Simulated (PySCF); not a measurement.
Compound: C5H10N (doublet state).
Cartesian coordinates in Å at the GFN2-xTB level; atoms count from 1:
```xyz
16
C5H10N angstrom
C     -2.1622    0.1255    0.0045
C     -0.8931   -0.4343   -0.6263
N      0.2111   -0.3379    0.2972
C      1.5118   -0.8788   -0.1112
C      2.1494    0.4109    0.2729
C      0.8023    0.9810    0.5514
H     -2.3684   -0.3898    0.9388
H     -3.0061   -0.0067   -0.6681
H     -2.0482    1.1865    0.2144
H     -0.6865    0.0950   -1.5748
H     -1.0313   -1.4955   -0.8556
H      1.8087   -1.7673    0.4598
H      1.5686   -1.1305   -1.1794
H      3.0447    0.5461    0.8506
H      0.4679    1.7547   -0.1540
H      0.6236    1.3500    1.5685
```

The hyperfine couplings belong to this conformer and change with its torsions.

As a line formula: `C1N(CC)C[CH]1` [radical].

Method: PySCF, UKS B3LYP, pcH-1 on C H N, non-relativistic, mean-field spin-orbit, GIAO. Geometry: GFN2-xTB, one conformer, isolated molecule. A GFN2-xTB geometry isn't a minimum of the functional, and hyperfine couplings can be far from their values at a DFT geometry. No stability test was run, so a lower SCF solution isn't excluded.

Task: Predict the first-order ENDOR lines of C5, C4/C6, C2, H12/H13/H15/H16 and H14 under fast tumbling at B = 338.7 mT (X band).

Result: For S = 1/2 in fast tumbling each set of equivalent nuclei gives two lines, ν± = |νn ± a/2| to first order, with νn = g_N μN B/h and μN/h = 7.62259 MHz/T.

```
         nuclei  isotope     g_N  νn (MHz)  a_iso (MHz)  lower line (MHz)  upper line (MHz)
             C5      13C  1.4048      3.63       171.94             82.34             89.60
          C4/C6      13C  1.4048      3.63       -29.81             11.28             18.53
             C2      13C  1.4048      3.63        -2.29              2.48              4.77
H12/H13/H15/H16       1H  5.5857     14.42       103.25             37.21             66.05
            H14       1H  5.5857     14.42       -36.13              3.65             32.49
```

The rows for 13C, of low natural abundance, apply to labelled samples.

Task: Which pairs are centred on the nuclear Larmor frequency, and which on half the coupling?

Result: Centred on νn, since |a| < 2νn: C2. Centred on |a|/2 and split by 2νn: C5, C4/C6, H12/H13/H15/H16 and H14.

Task: At what field would the lower line of C4/C6 fall to zero frequency?

Result: Where νn = |a|/2, that is B = 14.91 MHz/(1.4048 × 7.62259 MHz/T) = 1390 mT, as far as first order holds there.

Couplings of abundant isotopes left out: N3 (2.3 MHz).

Means are taken over nuclei equivalent by connectivity, which assumes that they swap fast. The 1H value of +103.3 MHz is a mean of couplings from 87.3 to 118.6 MHz in this one geometry, not an average over conformers.

The run took 1.7 min of wall time (with the writing of density and orbital grids) on Intel Xeon at 2.50 GHz, one thread, shared host with 64 logical CPUs at a one-minute load of 60, and the process peaked at 0.92 GiB of memory.
